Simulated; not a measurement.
`NCC(O)(F)F` + H₂O → `OCC(O)(F)F` + NH₃  (formal hydrolysis of a C–N bond)

Gas-phase electronic energies from the program, PBE0-D4/def2-TZVP geometries. CCSD(T)/CBS is the MP2 limit (def2-TZVPP, def2-QZVPP) plus CCSD(T) − MP2 in def2-TZVPP, frozen cores. This one scheme is used for every species. Functionals use def2-TZVPP. One conformer a species, not always the lowest.

| level | ΔE (kJ/mol) |
| --- | --- |
| PBE0 | 22.0 |
| SCS-MP2/def2-TZVPP | 21.6 |

(1) What does CCSD(T)/CBS give? (An estimate is asked.)

Largest T1 diagnostic among the species: 0.011.

Results:

(1) Computed: +24.5 kJ/mol. The listed levels differ from it by -2.5, -2.9 kJ/mol.

In def2-TZVPP, CCSD(T) changes the Hartree–Fock value by +13.3 kJ/mol (the triples alone add +1.5 kJ/mol) and MP2 changes it by +17.3 kJ/mol. The D4 term adds +3.1 kJ/mol with B3LYP and +1.6 kJ/mol with PBE0; it sums over pairs of atoms, weighted by their polarisabilities, and B3LYP, whose exchange is more repulsive, gets the larger term.

CCSD(T)/CBS has its own doubt, a few kJ/mol and more with outer-core shells, so smaller differences from it don't rank the levels.

B3LYP here is the variant with VWN-RPA as its local correlation; programs differ in this.

Wall times of runs on species here (3 to 11 atoms): PBE0-D4/def2-TZVPP single point (4 runs), 0.2 to 2.9 s each; CCSD(T)/def2-TZVPP single point (4 runs), 0.3 s to 5.2 min each. They ran on 2 to 4 threads of various AMD EPYC and Arm Neoverse processors (where recorded). Some hosts were shared, so the times are rough. The program was a development build.
